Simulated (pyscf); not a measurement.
HO–P(OH)–O–GaH₂ + hydrogen (H₂) → HO–P(OH)–OH + gallane (GaH₃) (four-centre exchange; singlet surface; Ga–O, H–H broken, H–O, Ga–H formed). Structures and frequencies: ωB97X-D3(BJ)/def2-SVP in PySCF. Energies in eV from the separated reactants.

| level | barrier | reaction energy |
|---|---|---|
| PBE/def2-TZVP | 0.86 | +0.96 |
| B3LYP-D3(BJ)/def2-TZVP | 0.96 | +1.03 |
| PBE0-D3(BJ)/def2-TZVP | [?] | +0.99 |
| M06-2X/def2-TZVP | [?] | [?] |
| ωB97M-D3(BJ)/def2-TZVP | 1.06 | +0.99 |
| HF/def2-TZVP | 1.59 | +0.82 |

### Question
Some entries are withheld; supply them.

### Answer

- PBE0-D3(BJ)/def2-TZVP, barrier: 0.98
- M06-2X/def2-TZVP, barrier: 1.17
- M06-2X/def2-TZVP, reaction energy: +1.30

On the reactant side the descent ends in a weakly bound complex (not fully relaxed), 0.06 eV under the separated species and 1.20 eV under the saddle at ωB97X-D3(BJ)/def2-TZVP. On the product side the descent ends in an adduct with a Ga–O contact (not fully relaxed), 0.79 eV under the separated species and 0.75 eV under the saddle at ωB97X-D3(BJ)/def2-TZVP. At PBE, B3LYP-D3(BJ), PBE0-D3(BJ), M06-2X the saddle lies under the separated products, which points to a path from their complex (located at ωB97X-D3(BJ) alone), and parting the products costs more than the saddle. HO–P(OH)–O–GaH₂ is closed into a four-membered Ga–O–P–O ring by a dative Ga–O contact from a hydroxyl oxygen. One saddle was located; it need not be the lowest between these sides. Elements up to Kr have no core potential and no relativistic terms here.
